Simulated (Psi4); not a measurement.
# SiH2F2 (SMILES F[SiH2]F): HF/STO-3G

Aim: the vertical electron affinity of SiH2F2 at HF/STO-3G, from 2 runs. 

The results are computed with Psi4 1.11.

## 1. The structure to begin with

SiH2F2: 5 atoms, total charge 0, spin state singlet. SMILES: `F[SiH2]F`. Geometry: relaxed at PBE0-D4/def2-TZVP.

Bond lengths: F1–Si2 1.586 Å, Si2–F3 1.586 Å, Si2–H4 1.474 Å, Si2–H5 1.474 Å. Angles: F1–Si2–F3 108.0°, F1–Si2–H4 108.5°, F1–Si2–H5 108.5°, F3–Si2–H4 108.5°, F3–Si2–H5 108.5°, H4–Si2–H5 114.6°.

## 2. The energy at HF/STO-3G

calc.inp reads:

```
memory 1600 mb

molecule {
  0 1
  F     -1.079010     0.538200     0.980720
  Si    -0.005220    -0.000540    -0.054090
  F      1.247630    -0.520590     0.766910
  H     -0.590470    -1.138740    -0.786300
  H      0.427070     1.121680    -0.907250
  symmetry c1
}

set {
  basis STO-3G
  puream true
  scf_type pk
}

e_tot = energy("scf")
print_variables()
```

The run is started by

```console
$ psi4 -i calc.inp -o calc.out -n 1
```

calc.out, shortened:

```text
[...]
  Running in c1 symmetry.
[...]
  Nuclear repulsion =  118.741930693433218
[...]
  Multiplicity = 1
[...]
  Nalpha       = 17
  Nbeta        = 17
[...]
    Number of basis functions: 21
[...]
   @RHF iter   1:  -482.78851637356587   -1.61110e+00   1.35146e-02 ADIIS/DIIS
[...]
   @RHF iter   7:  -482.86819402001447   -8.96364e-10   3.07753e-07 DIIS
[...]
    Orbital Energies [Eh]
    ---------------------
    Doubly Occupied:
       1A    -68.065682     2A    -25.833250     3A    -25.833083
       4A     -6.045049     5A     -4.071640     6A     -4.070748
       7A     -4.069588     8A     -1.462255     9A     -1.437340
      10A     -0.680397    11A     -0.543104    12A     -0.519296
      13A     -0.497581    14A     -0.443737    15A     -0.421720
      16A     -0.407369    17A     -0.380523
[...]
  @RHF Final Energy:  -482.86819402001447
   => Energetics <=
    Nuclear Repulsion Energy =            118.7419306934332184
    One-Electron Energy =                -913.6555201576021545
    Two-Electron Energy =                 312.0453954441544511
    Total Energy =                       -482.8681940200144709
[...]
 Multipole Moments:
 ------------------------------------------------------------------------------------
     Multipole            Electronic (a.u.)      Nuclear  (a.u.)        Total (a.u.)
 ------------------------------------------------------------------------------------
 L = 1.  Multiply by 2.5417464519 to convert [e a0] to [Debye]
 Dipole X            :          0.2652606           -0.3127915           -0.0475309
 Dipole Y            :          0.0277089           -0.0326621           -0.0049531
 Dipole Z            :          2.7493081           -3.2418887           -0.4925806
 Magnitude           :                                                    0.4948933
[...]
```

Wall time 0.78 s (1 thread of AMD EPYC 9R45 (Zen 5), shared host); peak memory 0.18 GiB.

## 3. The doublet anion, same level

f2h2si.dat reads:

```
memory 1600 MB

molecule {
  -1 2
  F     -1.079010     0.538200     0.980720
  Si    -0.005220    -0.000540    -0.054090
  F      1.247630    -0.520590     0.766910
  H     -0.590470    -1.138740    -0.786300
  H      0.427070     1.121680    -0.907250
  units angstrom
  symmetry c1
}

set globals {
  reference uhf
  puream    true
  scf_type  pk
  maxiter   100
}

e, wfn = energy("hf/STO-3G", return_wfn=True)
print_variables()
```

The run is started by

```console
$ psi4 -n 1 f2h2si.dat f2h2si.out
```

f2h2si.out, shortened:

```text
[...]
  Running in c1 symmetry.
[...]
  Nuclear repulsion =  118.741930693433218
[...]
  Multiplicity = 2
[...]
  Nalpha       = 18
  Nbeta        = 17
[...]
    Number of basis functions: 21
[...]
   @UHF iter   1:  -482.33515399875392   -1.15774e+00   1.04418e-02 ADIIS/DIIS
[...]
   @UHF iter  13:  -482.40351157863398   -8.94755e-09   3.12513e-07 DIIS
[...]
   @S^2 Observed:                7.763908326E-01
[...]
    Orbital Energies [Eh]
    ---------------------
    Alpha Occupied:
       1A    -67.620596     2A    -25.482374     3A    -25.482201
       4A     -5.626826     5A     -3.642912     6A     -3.641736
       7A     -3.637527     8A     -1.166761     9A     -1.143128
      10A     -0.370491    11A     -0.230764    12A     -0.218878
      13A     -0.215562    14A     -0.144611    15A     -0.130015
      16A     -0.125647    17A     -0.091671    18A      0.451027
    Alpha Virtual:
      19A      0.830497    20A      0.837486    21A      0.878990
    Beta Occupied:
[...]
  @UHF Final Energy:  -482.40351157863398
   => Energetics <=
    Nuclear Repulsion Energy =            118.7419306934332184
    One-Electron Energy =                -925.1166258224425292
    Two-Electron Energy =                 323.9711835503753150
    Total Energy =                       -482.4035115786339816
  UHF NO Occupations:
  HONO-2 :   16  A 1.9992088
  HONO-1 :   17  A 1.9877073
  HONO-0 :   18  A 1.0000000
  LUNO+0 :   19  A 0.0122927
  LUNO+1 :   20  A 0.0007912
[...]
 Multipole Moments:
 ------------------------------------------------------------------------------------
     Multipole            Electronic (a.u.)      Nuclear  (a.u.)        Total (a.u.)
 ------------------------------------------------------------------------------------
 L = 1.  Multiply by 2.5417464519 to convert [e a0] to [Debye]
 Dipole X            :          0.4264223           -0.3127915            0.1136308
 Dipole Y            :          0.0445734           -0.0326621            0.0119113
 Dipole Z            :          4.4199832           -3.2418887            1.1780945
 Magnitude           :                                                    1.1836218
[...]
```

Run time: 0.8 s. Hardware: 1 thread of AMD EPYC 9R45 (Zen 5), shared host; peak memory 0.18 GiB.

## 4. What came out

Level: HF/STO-3G.

| quantity | value |
| --- | --- |
| singlet SiH2F2: total energy | -482.86819 Eh |
| singlet SiH2F2: dipole moment | 1.26 D |
| singlet SiH2F2: HOMO energy | -10.35 eV |
| singlet SiH2F2: LUMO energy | 13.01 eV |
| singlet SiH2F2: HOMO–LUMO gap | 23.37 eV |
| doublet anion: total energy | -482.40351 Eh |
| doublet anion: HOMO energy (highest over α and β) | 12.27 eV |
| doublet anion: LUMO energy (lowest over α and β) | 22.60 eV |
| doublet anion: ⟨S²⟩ | 0.776 |
| vertical electron affinity (to the doublet anion) | -12.645 eV |

**Reading.** The anion lies 12.64 eV (292 kcal/mol) above the neutral: the electron isn't bound at this level, and such a value depends on the basis. Without diffuse functions anions come out too high. Hartree–Fock misses the correlation that binds many anions. In a minimal basis such a difference can be off by several eV, whatever the method. The HOMO (doublet anion) lies at positive energy, 12.27 eV: the electron is unbound at this level or held by a compact basis; values depend on the basis.
